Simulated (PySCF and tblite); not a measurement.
C4H8F2, numbered as in [CH3:1][C@@H:2]([F:3])[C@H:4]([CH3:5])[F:6].

Level: B3LYP-D3(BJ)/def2-TZVP (IEF-PCM, chloroform)//PBE0-D3(BJ)/def2-SVP, thermal terms from GFN2-xTB, symmetry numbers and mirror pairs counted. Conformers within 2.5 kcal/mol (GFN2-xTB free energy) were kept, 4 at most. Couplings: B3LYP/pcJ-1 (gas phase; spin-dipole term only for pairs with B, N, F, Si or P). Couplings are for ¹³C, ¹⁹F, ¹H. Run with PySCF (density fitting) and tblite.

Torsions listed: F3–C2–C4–F6. Of a mirror pair one member is shown.

| conformer | shape | weight % |
| --- | --- | --- |
| 1 | 73° | 70.5 |
| 2 | 180° | 29.5 |

Task: Give the couplings in each conformer and the averages at 298.15 K (pairs that fast motion interchanges averaged).

Result: 
```json
{"coupling": "¹J(C1,C2)", "pairs": "2", "1": "41.5", "2": "41.9", "average (Hz)": "41.6"}
{"coupling": "²J(C1,F3)", "pairs": "2", "1": "23.3", "2": "20.8", "average (Hz)": "22.6"}
{"coupling": "³J(C1,F6)", "pairs": "2", "1": "9.0", "2": "1.1", "average (Hz)": "6.7"}
{"coupling": "¹J(C1,H1)", "pairs": "6", "1": "134.3", "2": "134.3", "average (Hz)": "134.3"}
{"coupling": "²J(C1,H2)", "pairs": "2", "1": "-1.0", "2": "1.1", "average (Hz)": "-0.4"}
{"coupling": "³J(C1,H4)", "pairs": "2", "1": "2.1", "2": "3.8", "average (Hz)": "2.6"}
{"coupling": "¹J(C2,F3)", "pairs": "2", "1": "-232.7", "2": "-225.1", "average (Hz)": "-230.4"}
{"coupling": "¹J(C2,C4)", "pairs": "1", "1": "43.5", "2": "47.0", "average (Hz)": "44.5"}
{"coupling": "²J(C2,F6)", "pairs": "2", "1": "21.2", "2": "26.6", "average (Hz)": "22.8"}
{"coupling": "²J(H1,C2)", "pairs": "6", "1": "-3.4", "2": "-3.7", "average (Hz)": "-3.5"}
{"coupling": "¹J(C2,H2)", "pairs": "2", "1": "153.1", "2": "153.2", "average (Hz)": "153.1"}
{"coupling": "²J(C2,H4)", "pairs": "2", "1": "0.5", "2": "-2.5", "average (Hz)": "-0.4"}
{"coupling": "³J(C2,H5)", "pairs": "6", "1": "4.7", "2": "4.3", "average (Hz)": "4.5"}
{"coupling": "³J(H1,F3)", "pairs": "6", "1": "22.9", "2": "25.0", "average (Hz)": "23.5"}
{"coupling": "²J(H2,F3)", "pairs": "2", "1": "55.5", "2": "54.8", "average (Hz)": "55.3"}
{"coupling": "³J(F3,H4)", "pairs": "2", "1": "22.2", "2": "1.4", "average (Hz)": "16.1"}
{"coupling": "⁴J(F3,H5)", "pairs": "6", "1": "1.1", "2": "3.4", "average (Hz)": "1.8"}
{"coupling": "²J(H1,H1)", "pairs": "6", "1": "-14.3", "2": "-14.2", "average (Hz)": "-14.2"}
{"coupling": "³J(H1,H2)", "pairs": "6", "1": "7.4", "2": "6.8", "average (Hz)": "7.2"}
{"coupling": "³J(H2,H4)", "pairs": "1", "1": "1.1", "2": "9.8", "average (Hz)": "3.6"}
```

Only couplings over up to 4 bonds are listed; longer-range ones, if any, are left out.

Computed couplings to fluorine can be off by tens of per cent at such levels.

F–F couplings are left out: such levels miss them by tens of Hz and can give the wrong sign.

Run time: the calculation behind this (14 atoms in its input) took 6.4 min (wall time) on one thread of Intel Xeon at 2.5 GHz. The host was shared with other jobs, which can slow a run.
